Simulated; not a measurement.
Job for the program: R-r2SCAN/def2-TZVPPD on H2S (SMILES S). Files ending in .json are basis or fitting sets from the Basis Set Exchange.

Input:
```yaml
crystal:
  periodic: [false, false, false]
  atoms:
    - {symbol: S, position_ang: [0.17158978, 0.50636564, -0.42564313]}
    - {symbol: H, position_ang: [0.09049469, -0.71357678, 0.13820265]}
    - {symbol: H, position_ang: [-1.15546315, 0.57069981, -0.62406380]}
basis:
  gaussian:
    orbitals: def2-TZVPPD.json
hamiltonian:
  xc: {name: r2SCAN}
scf: {lower_state_search: off}
```

Give the final energy of this run.

-399.3751 hartree.
